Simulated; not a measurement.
Job for the program: U-CCSD(T)/cc-pV(T+d)Z on AlCl, a point of a bond scan (R = 1.728 Å). Files ending in .json are basis or fitting sets from the Basis Set Exchange.

Input:
```yaml
crystal:
  periodic: [false, false, false]
  atoms:
    - {symbol: Al, position_ang: [-0.00000000, -0.00000000, -1.22410432]}
    - {symbol: Cl, position_ang: [0.00000000, 0.00000000, 0.50404296]}
basis:
  gaussian:
    orbitals: cc-pV_T+d_Z.json
correlation: {method: ccsd_t, electrons: outside_noble_gas}
scf: {omitted_lower_state_checks: [cluster_reference]}
magnetization: {spin_polarized: true, initial_magnetization: 0}
```

Output:

```
WARN dft: RAYON_NUM_THREADS=1 ignored (pool sized by the plan → 1); use --threads N
Functional definition: HF
these checks for a lower state are left out or cut short: cluster_reference
integrals: 0.08 GiB planned
480 factors; integrals over basis functions are off by at most 9.6e-4 eV
mean field: 0.17 GiB planned
mean field evaluation 1: about -19086.4105 eV, gradient 8.0e0 eV
mean field evaluation 2: about -19086.4911 eV, gradient 8.1e0 eV
mean field evaluation 4: about -19086.8508 eV, gradient 6.1e-1 eV
mean field evaluation 8: about -19086.8561 eV, gradient 1.8e-3 eV
mean field evaluation 16: about -19086.8212 eV, gradient 4.0e-1 eV
mean field evaluation 32: about -19086.8209 eV, gradient 4.0e-1 eV
mean field -19086.85606114 eV, -701.4290227111 hartree, gradient 2.4e-6 eV, S^2 0.000000; 4 other end points of the search recorded, 0 dependent functions left out
10 core orbitals not correlated
reference -19086.85606114 eV, -701.4290227111 hartree; 5, 5 occupied and 63, 63 virtual orbitals, 480 factors
second order -6.59631072 eV of doubles, -0.00000000 eV of singles
coupled cluster: 0.21 GiB planned
cycle   1  -7.07816944 eV  change   -4.8e-1 eV  update   6.4e-2
cycle   2  -7.29967149 eV  change   -2.2e-1 eV  update   2.6e-2
cycle   3  -7.31413107 eV  change   -1.4e-2 eV  update   7.9e-3
cycle   4  -7.31010271 eV  change    4.0e-3 eV  update   2.4e-3
cycle   5  -7.30999081 eV  change    1.1e-4 eV  update   5.9e-4
cycle   6  -7.31001470 eV  change   -2.4e-5 eV  update   1.9e-4
cycle   7  -7.31002007 eV  change   -5.4e-6 eV  update   4.4e-5
cycle   8  -7.31003166 eV  change   -1.2e-5 eV  update   1.1e-5
perturbative correction -0.29675891 eV, -0.0109056890 hartree
Total energy: -19094.46285172 eV, -701.7085671088 hartree
Checks for a lower state left out: cluster_reference
```

Self-consistency was reached.

Cost: about 1.6 core-seconds (a rough figure).
